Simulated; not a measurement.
`CC(N)CO` + `C=N` → `CC(N)C=N` + CH₃OH  (formal exchange of groups at a C–C bond)

Calculated with an electronic-structure code (gas phase, PBE0-D4/def2-TZVP geometries, no zero-point term in ΔE). CCSD(T)/CBS is the MP2 limit (def2-TZVPP, def2-QZVPP) plus CCSD(T) − MP2 in def2-TZVPP, frozen cores. This one scheme is used for every species. Functionals use def2-TZVPP. B3LYP here is the variant with VWN-RPA as its local correlation; programs differ in this. HSE06 is defined as in plane-wave codes. Each species was taken in one conformer, which may not be the lowest.

```csv
level,ΔE (kcal/mol),difference from CCSD(T)/CBS
revPBE-D4,-0.2,-0.4
B3LYP-D4,-0.6,-0.8
r2SCANh-D4,-0.2,-0.4
r2SCAN0-D4,-0.3,-0.5
HSE06-D4,-0.4,-0.6
BHLYP-D4,-0.7,-0.9
ωB97M-V,0.2,0.0
B2PLYP,-0.4,-0.6
revPBE,-1.1,-1.3
r2SCAN0,-0.3,-0.5
HSE06,-0.6,-0.8
RPA@PBE/def2-TZVPP,1.0,0.8
MP2/def2-SVP,1.2,1.0
MP2/def2-QZVPP,-0.1,-0.3
MP2/CBS(def2),-0.2,-0.4
CCSD/CBS(def2),-0.1,-0.3
CCSD(T)/CBS,0.2,0
```

Largest T1 diagnostic among the species: 0.012.

In def2-TZVPP, CCSD(T) changes the Hartree–Fock value by +2.2 kcal/mol (the triples alone add +0.2 kcal/mol) and MP2 changes it by +1.8 kcal/mol. At CCSD(T), def2-SVP lies +1.5 kcal/mol from the extrapolated value and def2-TZVPP +0.5 kcal/mol.

CCSD(T)/CBS has its own doubt, a few kJ/mol and more with outer-core shells, so smaller differences from it don't rank the levels.

Wall-clock times of runs on species here (5 to 14 atoms): revPBE-D4/def2-TZVPP single point (4 runs), 1.1 to 2.5 s each; r2SCAN0-D4/def2-TZVPP single point (4 runs), 2 to 6 s each; wB97M-V/def2-TZVPP single point (4 runs), 3.5 to 14 s each; PBE0-D4/def2-TZVP vibrational analysis (4 runs), 11 s to 3.3 min each. They ran on 2 to 4 threads of Arm Neoverse V2 (where recorded). Some hosts were shared with other jobs. The program was a development build.
